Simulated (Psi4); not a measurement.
# C2H2Cl2F2 (1,1-dichloro-2,2-difluoroethane) at PBE/def2-SVP, part 2 of 2

Psi4 1.11. The steps go on from the part before.

## 3. The triplet: the energy at UPBE/def2-SVP

The input, input.in:

```
memory 2.2 GB

molecule m {
  0 3
  F      0.408370    -1.137320     1.314790
  C      0.672870    -0.311460     0.282290
  F      1.286580    -1.040250    -0.671770
  C     -0.639670     0.230610    -0.271540
  Cl    -0.309580     1.248420    -1.669870
  Cl    -1.486960     1.117430     0.991650
  H      1.340900     0.487530     0.616660
  H     -1.272520    -0.594960    -0.592210
  symmetry c1
  no_reorient
  no_com
}

set globals {
  basis                def2-SVP
  reference            uks
  puream               true
  e_convergence        1e-09
  d_convergence        1e-08
  scf_type             pk
  dft_radial_points    99
  dft_spherical_points 590
  maxiter              100
}

result, w = energy("pbe", return_wfn=True)
oeprop(w, "MULLIKEN_CHARGES", "MAYER_INDICES", "QUADRUPOLE", title="PBE")
```

Command:

```console
$ psi4 -i input.in -o input.out -n 1
```

input.out:

```text
Psi4 1.11 release

   => Loading Basis Set <=

    Name: DEF2-SVP
    Role: ORBITAL
    Keyword: BASIS

         ---------------------------------------------------------
                                   SCF
                              UKS Reference
                        1 Threads,   2098 MiB Core
         ---------------------------------------------------------

  ==> Geometry <==

    Molecular point group: c1
    Full point group: C1

    Geometry (in Angstrom), charge = 0, multiplicity = 3:

       Center              X                  Y                   Z               Mass
    ------------   -----------------  -----------------  -----------------  -----------------
         F            0.408370000000    -1.137320000000     1.314790000000    18.998403162730
         C            0.672870000000    -0.311460000000     0.282290000000    12.000000000000
         F            1.286580000000    -1.040250000000    -0.671770000000    18.998403162730
[... 4 lines of this table left out ...]
         H           -1.272520000000    -0.594960000000    -0.592210000000     1.007825032230

  Running in c1 symmetry.

  Rotational constants: A =      0.08394  B =      0.06550  C =      0.03804 [cm^-1]
  Rotational constants: A =   2516.45501  B =   1963.67692  C =   1140.49045 [MHz]
  Nuclear repulsion =  380.494885379981667

  Charge       = 0
  Multiplicity = 3
  Electrons    = 66
  Nalpha       = 34
  Nbeta        = 32

  ==> Algorithm <==

  SCF Algorithm Type is PK.
  DIIS enabled.
  MOM disabled.
  Fractional occupation disabled.
  Guess Type is SAD.
  Energy threshold   = 1.00e-09
  Density threshold  = 1.00e-08
  Integral threshold = 1.00e-12

  ==> Primary Basis <==

  Basis Set: DEF2-SVP
    Blend: DEF2-SVP
    Number of shells: 46
    Number of basis functions: 102
    Number of Cartesian functions: 108
    Spherical Harmonics?: true
    Max angular momentum: 2

  ==> DFT Potential <==

   => LibXC <=

    Version 7.1.2

   => Composite Functional: PBE <=

    PBE GGA Exchange-Correlation Functional

    Deriv               =              1
    GGA                 =           TRUE
    Meta                =          FALSE

    Exchange Hybrid     =          FALSE
    MP2 Hybrid          =          FALSE

   => Exchange Functionals <=

    1.0000     XC_GGA_X_PBE

   => Correlation Functionals <=

    1.0000     XC_GGA_C_PBE

   => LibXC Density Thresholds  <==

    XC_GGA_C_PBE:  1.00E-12
    XC_GGA_X_PBE:  1.00E-15

   => Molecular Quadrature <=

    Radial Scheme          =       TREUTLER
    Pruning Scheme         =           NONE
    Nuclear Scheme         =       TREUTLER

    Blocking Scheme        =         OCTREE
    BS radius alpha        =              1
    Pruning alpha          =              1
    Radial Points          =             99
    Spherical Points       =            590
    Total Points           =         434278
    Total Blocks           =           3123
    Max Points             =            256
    Max Functions          =             98
    Weights Tolerance      =       1.00E-15

  ==> Integral Setup <==

  Using in-core PK algorithm.
   Calculation information:
      Number of atoms:                   8
      Number of AO shells:              46
      Number of primitives:             94
      Number of atomic orbitals:       108
      Number of basis functions:       102

      Integral cutoff                 1.00e-12
      Number of threads:                 1

  Performing in-core PK
  Using 27599262 doubles for integral storage.
  We computed 495864 shell quartets total.
  Whereas there are 584821 unique shell quartets.

  ==> DiskJK: Disk-Based J/K Matrices <==

    J tasked:                  Yes
    K tasked:                   No
    wK tasked:                  No
    Memory [MiB]:              825
    Schwarz Cutoff:          1E-12

  Cached 50.0% of DFT collocation blocks in 0.487 [GiB].

  Minimum eigenvalue in the overlap matrix is 3.2481413269E-03.
  Reciprocal condition number of the overlap matrix is 6.5743030573E-04.
    Using symmetric orthogonalization.

  ==> Pre-Iterations <==

  SCF Guess: Superposition of Atomic Densities via on-the-fly atomic UHF (no occupation information).

   -------------------------
    Irrep   Nso     Nmo
   -------------------------
     A        102     102
   -------------------------
    Total     102     102
   -------------------------

  ==> Iterations <==

                        Total Energy        Delta E     RMS |[F,P]|

   @UKS iter SAD: -1196.31222879245024   -1.19631e+03   0.00000e+00
   @UKS iter   1: -1195.82302220081101    4.89207e-01   6.75882e-03 DIIS/ADIIS
   @UKS iter   2: -1195.10617500874650    7.16847e-01   1.25538e-02 DIIS/ADIIS
   @UKS iter   3: -1196.07372035287949   -9.67545e-01   1.54413e-03 DIIS/ADIIS
   @UKS iter   4: -1196.05365166785100    2.00687e-02   2.03621e-03 DIIS/ADIIS
   @UKS iter   5: -1196.00766507450726    4.59866e-02   2.93143e-03 DIIS/ADIIS
   @UKS iter   6: -1196.07424384981800   -6.65788e-02   1.27562e-03 DIIS/ADIIS
   @UKS iter   7: -1196.08046501152739   -6.22116e-03   1.00569e-03 DIIS/ADIIS
   @UKS iter   8: -1196.08506255871316   -4.59755e-03   6.41216e-04 DIIS/ADIIS
   @UKS iter   9: -1196.08620293047420   -1.14037e-03   6.02513e-04 DIIS/ADIIS
   @UKS iter  10: -1196.08676184452747   -5.58914e-04   5.26011e-04 DIIS/ADIIS
   @UKS iter  11: -1196.08154489192452    5.21695e-03   8.47117e-04 DIIS/ADIIS
   @UKS iter  12: -1196.08818603696386   -6.64115e-03   3.54252e-04 DIIS/ADIIS
   @UKS iter  13: -1196.08700805855119    1.17798e-03   5.02037e-04 DIIS/ADIIS
   @UKS iter  14: -1196.08905365772762   -2.04560e-03   1.81095e-04 DIIS/ADIIS
   @UKS iter  15: -1196.08630975240658    2.74391e-03   5.50523e-04 DIIS/ADIIS
   @UKS iter  16: -1196.08617303762117    1.36715e-04   5.62204e-04 DIIS/ADIIS
   @UKS iter  17: -1196.08915446418769   -2.98143e-03   1.46322e-04 DIIS/ADIIS
   @UKS iter  18: -1196.08919267616488   -3.82120e-05   1.27703e-04 DIIS/ADIIS
   @UKS iter  19: -1196.08893768978237    2.54986e-04   2.04486e-04 DIIS/ADIIS
   @UKS iter  20: -1196.08919407876533   -2.56389e-04   1.23150e-04 DIIS/ADIIS
   @UKS iter  21: -1196.08919365432894    4.24436e-07   1.18559e-04 DIIS/ADIIS
   @UKS iter  22: -1196.08930525500023   -1.11601e-04   2.46834e-05 DIIS
   @UKS iter  23: -1196.08930696841685   -1.71342e-06   1.85575e-05 DIIS
   @UKS iter  24: -1196.08931021968192   -3.25127e-06   2.54456e-06 DIIS
   @UKS iter  25: -1196.08931021660578    3.07614e-09   2.61261e-06 DIIS
   @UKS iter  26: -1196.08931026512300   -4.85172e-08   1.30395e-06 DIIS
   @UKS iter  27: -1196.08931025210313    1.30199e-08   1.72511e-06 DIIS
   @UKS iter  28: -1196.08931027134031   -1.92372e-08   9.90337e-07 DIIS
   @UKS iter  29: -1196.08931027414769   -2.80738e-09   8.16908e-07 DIIS
   @UKS iter  30: -1196.08931028015058   -6.00289e-09   2.49261e-07 DIIS
   @UKS iter  31: -1196.08931028072811   -5.77529e-10   3.36277e-08 DIIS
   @UKS iter  32: -1196.08931028073880   -1.06866e-11   5.81383e-09 DIIS
  Energy and wave function converged.

  ==> Post-Iterations <==

   Electrons on quadrature grid:
      Nalpha   =   34.0000004302 ; deviation = 4.302e-07
      Nbeta    =   32.0000003088 ; deviation = 3.088e-07
      Ntotal   =   66.0000007390 ; deviation = 7.390e-07

   @Spin Contamination Metric:   1.741365573E-03
   @S^2 Expected:                2.000000000E+00
   @S^2 Observed:                2.001741366E+00
   @S   Expected:                1.000000000E+00
   @S   Observed:                1.000000000E+00

    Orbital Energies [Eh]
    ---------------------

    Alpha Occupied:

       1A   -100.665102     2A   -100.664939     3A    -24.291623
       4A    -24.286883     5A    -10.072903     6A     -9.950683
       7A     -9.200089     8A     -9.199921     9A     -7.029032
[... 7 lines of this table left out ...]
      31A     -0.301279    32A     -0.293737    33A     -0.276863
      34A     -0.027449

    Alpha Virtual:

      35A     -0.006620    36A      0.045558    37A      0.065757
      38A      0.102114    39A      0.119990    40A      0.162124
      41A      0.358498    42A      0.370623    43A      0.386785
[... 19 lines of this table left out ...]
     101A      3.612738   102A      3.730305

    Beta Occupied:

       1A   -100.661507     2A   -100.661379     3A    -24.290234
       4A    -24.285984     5A    -10.071547     6A     -9.937585
       7A     -9.196610     8A     -9.196476     9A     -7.023292
[... 7 lines of this table left out ...]
      31A     -0.287944    32A     -0.264316

    Beta Virtual:

      33A     -0.263962    34A      0.007399    35A      0.015900
      36A      0.055775    37A      0.076197    38A      0.108108
      39A      0.131587    40A      0.176171    41A      0.365378
[... 19 lines of this table left out ...]
      99A      3.292972   100A      3.382892   101A      3.614752
     102A      3.732236

    Final Occupation by Irrep:
              A
    DOCC [    32 ]
    SOCC [     2 ]
    NA   [    34 ]
    NB   [    32 ]

  @UKS Final Energy: -1196.08931028073880

   => Energetics <=

    Nuclear Repulsion Energy =            380.4948853799816675
    One-Electron Energy =               -2409.8188630522181484
    Two-Electron Energy =                 921.6128526468572773
    DFT Exchange-Correlation Energy =     -88.3781852553595115
    Empirical Dispersion Energy =           0.0000000000000000
    VV10 Nonlocal Energy =                  0.0000000000000000
    Total Energy =                      -1196.0893102807388004

  UHF NO Occupations:
  HONO-2 :   32  A 1.9997057
  HONO-1 :   33  A 1.0000000
  HONO-0 :   34  A 1.0000000
  LUNO+0 :   35  A 0.0002943
  LUNO+1 :   36  A 0.0001817
  LUNO+2 :   37  A 0.0001090
  LUNO+3 :   38  A 0.0000937

Computation Completed

Properties will be evaluated at   0.000000,   0.000000,   0.000000 [a0]

Properties computed using the SCF density matrix

 Multipole Moments:

 ------------------------------------------------------------------------------------
     Multipole            Electronic (a.u.)      Nuclear  (a.u.)        Total (a.u.)
 ------------------------------------------------------------------------------------

 L = 1.  Multiply by 2.5417464519 to convert [e a0] to [Debye]
 Dipole X            :         28.3438099          -28.3818912           -0.0380812
 Dipole Y            :        -37.7483519           37.8489277            0.1005759
 Dipole Z            :         10.6518696          -10.6837745           -0.0319049
 Magnitude           :                                                    0.1121767

 ------------------------------------------------------------------------------------

	total time  =         84 seconds =       1.40 minutes

Properties will be evaluated at   0.000000,   0.000000,   0.000000 [a0]

Properties computed using the PBE density matrix

 Multipole Moments:

 ------------------------------------------------------------------------------------
     Multipole            Electronic (a.u.)      Nuclear  (a.u.)        Total (a.u.)
 ------------------------------------------------------------------------------------

 L = 1.  Multiply by 2.5417464519 to convert [e a0] to [Debye]
 Dipole X            :         28.3438099          -28.3818912           -0.0380812
 Dipole Y            :        -37.7483519           37.8489277            0.1005759
 Dipole Z            :         10.6518696          -10.6837745           -0.0319049
 Magnitude           :                                                    0.1121767

 L = 2.  Multiply by 1.3450342976 to convert [e a0^2] to [Debye ang]
 Quadrupole XX       :       -263.2991521          229.2785201          -34.0206320
 Quadrupole XY       :        186.5517077         -184.8883590            1.6633487
 Quadrupole XZ       :         56.7548610          -55.2190835            1.5357775
[... 5 lines of this table left out ...]
 Traceless ZZ        :        -43.4501443           42.8339492           -0.6161951

 ------------------------------------------------------------------------------------
  Mulliken Charges: (a.u.)
   Center  Symbol    Alpha    Beta     Spin     Total
       1     F     4.58835  4.56789  0.02046 -0.15624
       2     C     2.82850  2.76741  0.06110  0.40409
       3     F     4.59263  4.55517  0.03746 -0.14781
[... 4 lines of this table left out ...]
       8     H     0.47998  0.41440  0.06558  0.10562

   Total alpha = 34.00000, Total beta = 32.00000, Total charge =  0.00000

  Mayer Bond Indices:

  Total Bond Index:
  Irrep: 1 Size: 8 x 8

                 1                   2                   3                   4                   5

    1     0.00000000000000     1.11611626045747     0.01842483408316     0.00458512716159     0.02498746876260
    2     1.11611626045747     0.00000000000000     1.11160449927231     0.92117476157296     0.05594037735299
    3     0.01842483408316     1.11160449927231     0.00000000000000     0.00855576728712     0.03131252611565
[... 4 lines of this table left out ...]
    8     0.00881588604479     0.01676239431285     0.01004323124391     0.87347444430541     0.04193140365789

                 6                   7                   8

    1     0.02268600421414     0.00882825426491     0.00881588604479
    2     0.04226969919148     0.90233893350239     0.01676239431285
    3     0.03514532130897     0.00977641385889     0.01004323124391
[... 4 lines of this table left out ...]
    8     0.04979300905333     0.02255766454061     0.00000000000000

  Alpha Contribution:
  Irrep: 1 Size: 8 x 8

                 1                   2                   3                   4                   5

    1     0.00000000000000     0.54841273024977     0.00808725415336     0.00400074256661     0.00379189850375
    2     0.54841273024977     0.00000000000000     0.54445148226238     0.52108538671684     0.01238850055465
    3     0.00808725415336     0.54445148226238     0.00000000000000     0.00432381887541     0.00593627786140
[... 4 lines of this table left out ...]
    8     0.00329736038782     0.01113047669126     0.00321437413479     0.46157523718875     0.01809272460049

                 6                   7                   8

    1     0.00585533948837     0.00500654363900     0.00329736038782
    2     0.01595556691252     0.44235424963198     0.01113047669126
    3     0.00394279653674     0.00498017606248     0.00321437413479
[... 4 lines of this table left out ...]
    8     0.01784016871057     0.01823475716294     0.00000000000000

  Beta Contribution:
  Irrep: 1 Size: 8 x 8

                 1                   2                   3                   4                   5

    1     0.00000000000000     0.56770353020769     0.01033757992980     0.00058438459498     0.02119557025885
    2     0.56770353020769     0.00000000000000     0.56715301700993     0.40008937485612     0.04355187679834
    3     0.01033757992980     0.56715301700993     0.00000000000000     0.00423194841171     0.02537624825425
[... 4 lines of this table left out ...]
    8     0.00551852565696     0.00563191762159     0.00682885710912     0.41189920711666     0.02383867905740

                 6                   7                   8

    1     0.01683066472577     0.00382171062591     0.00551852565696
    2     0.02631413227896     0.45998468387041     0.00563191762159
    3     0.03120252477223     0.00479623779641     0.00682885710912
[... 4 lines of this table left out ...]
    8     0.03195284034276     0.00432290737766     0.00000000000000

  Atomic Valences:

 #  #
 Irrep: 1
      1:    1.204443834988657
      2:    4.166206925662443
      3:    1.224862593170009
      4:    3.135643165463754
      5:    1.254335081649436
      6:    1.249381681357401
      7:    1.026533118387114
      8:    1.023378033158792

    Psi4 run time: 0:01:24.01
```

Wall time 86 s (1 thread of Intel Xeon Platinum 8259CL at 2.50GHz (Skylake/Cascade Lake), shared host); peak memory 0.94 GiB.

## 4. What came out

This closing draws on all 2 parts.

At PBE/def2-SVP:

```
                                        quantity           value
                           singlet: total energy  -1196.32854 Eh
                          singlet: dipole moment          0.22 D
                            singlet: HOMO energy        -7.37 eV
                            singlet: LUMO energy        -0.77 eV
                          singlet: HOMO–LUMO gap         6.59 eV
               singlet: largest force on an atom      0.704 eV/Å
                           triplet: total energy  -1196.08931 Eh
                          triplet: dipole moment          0.29 D
     triplet: HOMO energy (highest over α and β)        -0.75 eV
                                   triplet: ⟨S²⟩           2.002
vertical energy of the triplet above the singlet        6.510 eV
```

**Reading.** At this shape the triplet lies 6.51 eV (628 kJ/mol) above the singlet. The largest force (singlet) is 0.70 eV/Å: the shape isn't a stationary point for this species at this level. Mulliken charges (singlet) run from -0.17 on F1 to +0.42 on C2. Mulliken charges (triplet) run from -0.21 on C4 to +0.40 on C2; they depend strongly on the basis.
